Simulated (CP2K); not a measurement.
**C3H5O (SMILES [CH2]C1CO1): MNDO**

What is the vertical doublet–quartet gap of C3H5O at MNDO? 

The calculation is run with CP2K 2026.2.

1 further run of the same task is left out (it didn't finish).

## Step 1: The structure to begin with

C3H5O has 9 atoms, charge 0, and is taken as a doublet. SMILES: `[CH2]C1CO1`. Geometry: relaxed at GFN2-xTB. This is one conformer, not always the lowest.

Bond lengths: C1–C2 1.432 Å, C2–C3 1.496 Å, C2–O4 1.416 Å, C3–O4 1.387 Å, C1–H5 1.072 Å, C1–H6 1.071 Å, C2–H7 1.087 Å, C3–H8 1.085 Å, C3–H9 1.084 Å. Some angles: C1–C2–C3 121.4°, C1–C2–O4 118.8°, C3–C2–O4 56.8°, C2–C3–O4 58.7°, C2–O4–C3 64.5°, C1–C2–H7 116.7°, C3–C2–H7 115.5°, O4–C2–H7 114.0°, C2–C1–H5 120.1°, C2–C1–H6 120.4°.

## Step 2: Energy and forces at MNDO

Contents of molecule.pdb:

```
HETATM    1 C    MOL A   1      -0.050   1.285  -0.456  1.00  0.00           C
HETATM    2 C    MOL A   1       0.480   0.107   0.162  1.00  0.00           C
HETATM    3 C    MOL A   1      -0.299  -1.169   0.201  1.00  0.00           C
HETATM    4 O    MOL A   1      -0.141  -0.387   1.335  1.00  0.00           O
HETATM    5 H    MOL A   1      -1.091   1.521  -0.358  1.00  0.00           H
HETATM    6 H    MOL A   1       0.593   1.951  -0.995  1.00  0.00           H
HETATM    7 H    MOL A   1       1.561  -0.005   0.154  1.00  0.00           H
HETATM    8 H    MOL A   1       0.243  -2.109   0.184  1.00  0.00           H
HETATM    9 H    MOL A   1      -1.295  -1.192  -0.227  1.00  0.00           H
END
```

Contents of calc.inp:

```
&GLOBAL
  PROJECT_NAME calc
  RUN_TYPE ENERGY_FORCE
  PRINT_LEVEL MEDIUM
&END GLOBAL
&FORCE_EVAL
  METHOD Quickstep
  &DFT
    MULTIPLICITY 2
    SPIN_POLARIZED T
    &QS
      METHOD MNDO
      EPS_DEFAULT 1.0E-10
      &SE
        &COULOMB
          CUTOFF [angstrom] 50
          RC_RANGE [angstrom] 0
        &END COULOMB
        &EXCHANGE
          CUTOFF [angstrom] 50
          RC_RANGE [angstrom] 0
        &END EXCHANGE
      &END SE
    &END QS
    &POISSON
      PERIODIC NONE
      POISSON_SOLVER ANALYTIC
    &END POISSON
    &SCF
      SCF_GUESS ATOMIC
      EPS_SCF 1.0E-06
      MAX_SCF 150
      &DIAGONALIZATION
        ALGORITHM STANDARD
      &END DIAGONALIZATION
      &MIXING
        METHOD DIRECT_P_MIXING
        ALPHA 0.4
      &END MIXING
    &END SCF
    &PRINT
      &MOMENTS
        PERIODIC F
        REFERENCE COM
        MAX_MOMENT 1
      &END MOMENTS
      &MO ON
        ENERGIES T
        OCCUPATION_NUMBERS T
        NDIGITS 6
        &EACH
          QS_SCF 0
        &END EACH
        ADD_LAST NUMERIC
      &END MO
      &HIRSHFELD OFF
      &END HIRSHFELD
    &END PRINT
  &END DFT
  &SUBSYS
    &CELL
      ABC 10.9 12.1 10.3
      PERIODIC NONE
    &END CELL
    &TOPOLOGY
      COORD_FILE_NAME molecule.pdb
      COORD_FILE_FORMAT PDB
      CONN_FILE_FORMAT OFF
      &CENTER_COORDINATES
      &END CENTER_COORDINATES
    &END TOPOLOGY
  &END SUBSYS
  &PRINT
    &FORCES ON
    &END FORCES
  &END PRINT
&END FORCE_EVAL
```

Launch:

```console
OMP_NUM_THREADS=1 cp2k.psmp calc.inp > calc.out
```

The log of the run:

```text
CP2K| version string:                                       CP2K version 2026.2
 CP2K| Input file name                                                  calc.inp

 GLOBAL| Basis set file name                                           BASIS_SET
 GLOBAL| Potential file name                                           POTENTIAL
 GLOBAL| Coordinate file name                                       molecule.pdb
 GLOBAL| Method name                                                        CP2K
 GLOBAL| Project name                                                       calc
 GLOBAL| Run type                                                   ENERGY_FORCE
 GLOBAL| FFT library                                                       FFTW3
 GLOBAL| Diagonalization library                                       ScaLAPACK
 GLOBAL| Global print level                                               MEDIUM
 GLOBAL| Total number of message passing processes                             1
 GLOBAL| Number of threads for this process                                    1
 GLOBAL| CPU model name                                                  UNKNOWN

 CELL| Volume [angstrom^3]:                                          1358.467000
 CELL| Vector a [angstrom]:      10.900     0.000     0.000   |a| =    10.900000
 CELL| Vector b [angstrom]:       0.000    12.100     0.000   |b| =    12.100000
 CELL| Vector c [angstrom]:       0.000     0.000    10.300   |c| =    10.300000
 CELL| Angle (b,c), alpha [degree]:                                    90.000000
 CELL| Angle (a,c), beta  [degree]:                                    90.000000
 CELL| Angle (a,b), gamma [degree]:                                    90.000000
 CELL| Numerically orthorhombic:                                             YES
 CELL| Periodicity                                                          NONE

                                   2008 - 2015

 SEMIEMPIRICAL|                             Coulomb Integral cutoff/taper values
 SEMIEMPIRICAL| Cutoff [a.u.]                                             94.486
 SEMIEMPIRICAL| Taper  [a.u.]                                             94.486
 SEMIEMPIRICAL| Range  [a.u.]                                              0.000

 SEMIEMPIRICAL|                            Exchange Integral cutoff/taper values
 SEMIEMPIRICAL| Cutoff [a.u.]                                             94.486
 SEMIEMPIRICAL| Taper  [a.u.]                                             94.486
 SEMIEMPIRICAL| Range  [a.u.]                                              0.000

 ATOMIC KIND INFORMATION

  1. Atomic kind: C                                     Number of atoms:       3

     Orbital Basis Set                                             Carbon_STO-6G

       Number of orbital shell sets:                                           2
       Number of orbital shells:                                               2
       Number of primitive Cartesian functions:                               12
       Number of Cartesian basis functions:                                    4
       Number of spherical basis functions:                                    4
       Norm type:                                                              2

     AE Potential information for                                         Carbon
       Gaussian exponent of the core charge distribution:               3.373250
       Electronic configuration (s p d ...):                       2   2   0   0

  2. Atomic kind: O                                     Number of atoms:       1

     Orbital Basis Set                                             Oxygen_STO-6G

       Number of orbital shell sets:                                           2
       Number of orbital shells:                                               2
       Number of primitive Cartesian functions:                               12
       Number of Cartesian basis functions:                                    4
       Number of spherical basis functions:                                    4
       Norm type:                                                              2

     AE Potential information for                                         Oxygen
       Gaussian exponent of the core charge distribution:               3.753049
       Electronic configuration (s p d ...):                       2   4   0   0

  3. Atomic kind: H                                     Number of atoms:       5

     Orbital Basis Set                                           Hydrogen_STO-6G

       Number of orbital shell sets:                                           1
       Number of orbital shells:                                               1
       Number of primitive Cartesian functions:                                6
       Number of Cartesian basis functions:                                    1
       Number of spherical basis functions:                                    1
       Norm type:                                                              2

     AE Potential information for                                       Hydrogen
       Gaussian exponent of the core charge distribution:              12.500000
       Electronic configuration (s p d ...):                       1   0   0   0

 MOLECULE KIND INFORMATION

 All atoms are their own molecule, skipping detailed information

 TOTAL NUMBERS AND MAXIMUM NUMBERS

  Total number of            - Atomic kinds:                                   3
                             - Atoms:                                          9
                             - Shell sets:                                    13
                             - Shells:                                        13
                             - Primitive Cartesian functions:                 78
                             - Cartesian basis functions:                     21
                             - Spherical basis functions:                     21

  Maximum angular momentum of the orbital basis functions:                     1

 MODULE QUICKSTEP: ATOMIC COORDINATES IN ANGSTROM

   Atom Kind Element         X             Y             Z       Z(eff)     Mass
      1    1 C     6      5.267000      7.414000      4.524000   4.0000  12.0107
      2    1 C     6      5.797000      6.236000      5.142000   4.0000  12.0107
      3    1 C     6      5.018000      4.960000      5.181000   4.0000  12.0107
      4    2 O     8      5.176000      5.742000      6.315000   6.0000  15.9994
      5    3 H     1      4.226000      7.650000      4.622000   1.0000   1.0079
      6    3 H     1      5.910000      8.080000      3.985000   1.0000   1.0079
      7    3 H     1      6.878000      6.124000      5.134000   1.0000   1.0079
      8    3 H     1      5.560000      4.020000      5.164000   1.0000   1.0079
      9    3 H     1      4.022000      4.937000      4.753000   1.0000   1.0079

 SCF PARAMETERS         Density guess:                                    ATOMIC
                        --------------------------------------------------------
                        max_scf:                                             150
                        max_scf_history:                                       0
                        max_diis:                                              4
                        --------------------------------------------------------
                        eps_scf:                                        1.00E-06
                        eps_scf_history:                                0.00E+00
                        eps_diis:                                       1.00E-01
                        eps_eigval:                                     1.00E-05
                        --------------------------------------------------------
                        level_shift [a.u.]:                             0.000000
                        --------------------------------------------------------
                        Mixing method:                           DIRECT_P_MIXING
                        --------------------------------------------------------
                        No outer SCF

 PW_GRID| Information for grid number                                          1
 PW_GRID| Cutoff [a.u.]                                                      1.0
 PW_GRID| spherical cutoff:                                                   NO
 PW_GRID|   Bounds   1             -4       4                Points:           9
 PW_GRID|   Bounds   2             -6       5                Points:          12
 PW_GRID|   Bounds   3             -4       4                Points:           9
 PW_GRID| Volume element (a.u.^3)   9.431         Volume (a.u.^3)      9167.3898
 PW_GRID| Grid span                                                    FULLSPACE

 POISSON| Solver                                                        ANALYTIC
 POISSON| Periodicity                                                       NONE

 Extrapolation method: initial_guess

 Spin 1

 Number of electrons:                                                         12
 Number of occupied orbitals:                                                 12
 Number of molecular orbitals:                                                12

 Spin 2

 Number of electrons:                                                         11
 Number of occupied orbitals:                                                 11
 Number of molecular orbitals:                                                11

 Number of orbital functions:                                                 21
 Number of independent orbital functions:                                     21

 SCF WAVEFUNCTION OPTIMIZATION

  Step     Update method      Time    Convergence         Total energy    Change
  ------------------------------------------------------------------------------
     1 P_Mix/Diag. 0.40E+00    0.0     0.39133090       -21.5279797864 -2.15E+01
     2 P_Mix/Diag. 0.40E+00    0.0     0.23645391       -23.8296710112 -2.30E+00
     3 P_Mix/Diag. 0.40E+00    0.0     0.14593987       -25.5041325277 -1.67E+00
     4 P_Mix/Diag. 0.40E+00    0.0     0.09002536       -26.6193696808 -1.12E+00
     5 DIIS/Diag.  0.58E-02    0.0     0.07402902       -27.3302647571 -7.11E-01
     6 DIIS/Diag.  0.22E-02    0.0     0.00597372       -28.4631380058 -1.13E+00
     7 DIIS/Diag.  0.10E-02    0.0     0.01343759       -28.4631875655 -4.96E-05
     8 DIIS/Diag.  0.59E-02    0.0     0.05175251       -28.4620459416  1.14E-03
     9 DIIS/Diag.  0.24E-01    0.0     0.06820823       -28.4428366082  1.92E-02
    10 DIIS/Diag.  0.28E-03    0.0     0.00083398       -28.4632625568 -2.04E-02
    11 DIIS/Diag.  0.12E-03    0.0     0.00033867       -28.4632650425 -2.49E-06
    12 DIIS/Diag.  0.42E-04    0.0     0.00016680       -28.4632654063 -3.64E-07
    13 DIIS/Diag.  0.58E-05    0.0     0.00001874       -28.4632654682 -6.19E-08
    14 DIIS/Diag.  0.31E-05    0.0     0.00001589       -28.4632654712 -3.04E-09
    15 DIIS/Diag.  0.14E-05    0.0     0.00000890       -28.4632654722 -1.01E-09
    16 DIIS/Diag.  0.51E-06    0.0     0.00000332       -28.4632654725 -2.22E-10
    17 DIIS/Diag.  0.18E-06    0.0     0.00000055       -28.4632654725 -3.17E-11

  *** SCF run converged in    17 steps ***

  Core-core repulsion energy [eV]:                           1509.06532693256031
  Core Hamiltonian energy [eV]:                             -1221.93386515076213
  Two-electron integral energy [eV]:                        -2123.31260873008250
  Electronic energy [eV]:                                   -2283.59016951580361

  Total energy [eV]:                                         -774.52484258324330

  Atomic reference energy [eV]:                               775.01268193914257
  Heat of formation [kcal/mol]:                                11.24984369231962

 MO| ALPHA EIGENVALUES AND OCCUPATION NUMBERS
 MO|
 MO|  Index      Eigenvalue [a.u.]        Eigenvalue [eV]             Occupation
 MO|      1              -1.709485             -46.517446               1.000000
 MO|      2              -1.207036             -32.845118               1.000000
 MO|      3              -0.989376             -26.922289               1.000000
 MO|      4              -0.833453             -22.679411               1.000000
 MO|      5              -0.654021             -17.796807               1.000000
 MO|      6              -0.614356             -16.717485               1.000000
 MO|      7              -0.580194             -15.787893               1.000000
 MO|      8              -0.531648             -14.466878               1.000000
 MO|      9              -0.502911             -13.684900               1.000000
 MO|     10              -0.461512             -12.558384               1.000000
 MO|     11              -0.427487             -11.632518               1.000000
 MO|     12              -0.353068              -9.607467               1.000000
 MO| Sum:                                                              12.000000
 MO| E(Fermi):           -0.353068 a.u.         -9.607467 eV

 MO| BETA EIGENVALUES AND OCCUPATION NUMBERS
 MO|
 MO|  Index      Eigenvalue [a.u.]        Eigenvalue [eV]             Occupation
 MO|      1              -1.704888             -46.392349               1.000000
 MO|      2              -1.169159             -31.814447               1.000000
 MO|      3              -0.979706             -26.659162               1.000000
 MO|      4              -0.819683             -22.304703               1.000000
 MO|      5              -0.650881             -17.711383               1.000000
 MO|      6              -0.610433             -16.610730               1.000000
 MO|      7              -0.575740             -15.666696               1.000000
 MO|      8              -0.523418             -14.242920               1.000000
 MO|      9              -0.498623             -13.568211               1.000000
 MO|     10              -0.443460             -12.067154               1.000000
 MO|     11              -0.425503             -11.578539               1.000000
 MO| Sum:                                                              11.000000
 MO| E(Fermi):           -0.425503 a.u.        -11.578539 eV

 POPULATION ANALYSIS

 # Atom  Element  Kind  Atomic population (alpha,beta)   Net charge  Spin moment
      1     C        1           2.595663     1.501783    -0.097446     1.093881
      2     C        1           1.921067     2.042881     0.036051    -0.121814
      3     C        1           2.007579     1.918373     0.074047     0.089206
      4     O        2           3.151131     3.111090    -0.262221     0.040041
      5     H        3           0.446302     0.498173     0.055525    -0.051870
      6     H        3           0.445954     0.498042     0.056004    -0.052088
      7     H        3           0.476427     0.469040     0.054533     0.007386
      8     H        3           0.478242     0.479909     0.041849    -0.001667
      9     H        3           0.477634     0.480708     0.041658    -0.003074
 # Total charge and spin        12.000000    11.000000    -0.000000

 SE_DIPOLE| Dipole type                                             non-periodic
 SE_DIPOLE| Moment [a.u.]          -0.11916442       0.11156452       0.71625056
 SE_DIPOLE| Moment [Debye]         -0.30288573       0.28356871       1.82052716
 SE_DIPOLE| Derivative [a.u.]       0.00000000       0.00000000       0.00000000

 ENERGY| Total FORCE_EVAL ( QS ) energy [hartree]            -28.463265472500829

 FORCES| Atomic forces [hartree/bohr]
 FORCES|   Atom     x               y               z               |f|
 FORCES|      1 -5.90477171E-03  2.40199754E-02 -7.93396544E-03   2.59764000E-02
 FORCES|      2  1.82090360E-02 -3.05359982E-03 -5.82350115E-04   1.84724821E-02
 FORCES|      3 -9.27189673E-03 -2.51888826E-02 -1.60889057E-02   3.12937815E-02
 FORCES|      4 -3.21940506E-03  1.08528444E-02  4.04950972E-02   4.20476122E-02
 FORCES|      5 -9.66826358E-03  7.91770107E-03 -2.34134629E-03   1.27140557E-02
 FORCES|      6  3.80432440E-03  6.79859471E-03 -5.98226840E-03   9.82248998E-03
 FORCES|      7  1.99559817E-02  5.09090351E-03  5.97295256E-05   2.05951953E-02
 FORCES|      8  1.34546216E-03 -1.72353022E-02 -1.46575944E-03   1.73497655E-02
 FORCES|      9 -1.52504672E-02 -9.20223440E-03 -6.16023135E-03   1.88469180E-02
 FORCES| Sum    -5.55111512E-17 -1.59594560E-16  1.19348975E-15
 FORCES| Total atomic force                                       1.20539193E-15

 MEMORY| Estimated peak process memory [MiB]                                 138

 -------------------------------------------------------------------------------
 ----                             MULTIGRID INFO                            ----
 -------------------------------------------------------------------------------
 total grid count     :           930              cutoff [a.u.]            1.00

 -------------------------------------------------------------------------------
 -                                                                             -
 -                                T I M I N G                                  -
 -                                                                             -
 -------------------------------------------------------------------------------
 SUBROUTINE                       CALLS  ASD         SELF TIME        TOTAL TIME
                                MAXIMUM       AVERAGE  MAXIMUM  AVERAGE  MAXIMUM
 CP2K                                 1  1.0    0.003    0.003    0.048    0.048
 qs_forces                            1  2.0    0.000    0.000    0.040    0.040
 qs_energies                          1  3.0    0.000    0.000    0.038    0.038
 scf_env_do_scf                       1  4.0    0.000    0.000    0.037    0.037
 scf_env_do_scf_inner_loop           17  5.0    0.001    0.001    0.037    0.037
 qs_scf_new_mos                      17  6.0    0.000    0.000    0.025    0.025
 calculate_dm_sparse                 34  7.0    0.000    0.000    0.014    0.014
 cp_dbcsr_plus_fm_fm_t               34  8.0    0.000    0.000    0.014    0.014
 dbcsr_multiply_generic              34  9.0    0.001    0.001    0.011    0.011
 rebuild_ks_matrix                   18  6.8    0.000    0.000    0.009    0.009
 build_se_fock_matrix                18  7.8    0.000    0.000    0.009    0.009
 qs_ks_update_qs_env                 17  6.0    0.000    0.000    0.009    0.009
 build_fock_matrix_coulomb           18  8.8    0.002    0.002    0.007    0.007
 make_m2s                            68 10.0    0.000    0.000    0.004    0.004
 qs_diis_b_step                      16  7.0    0.000    0.000    0.004    0.004
 -------------------------------------------------------------------------------

 -------------------------------------------------------------------------------
```

It took 0.28 s on 1 thread of Arm Neoverse V1, shared host.

(Continued in part 2 of 2.)
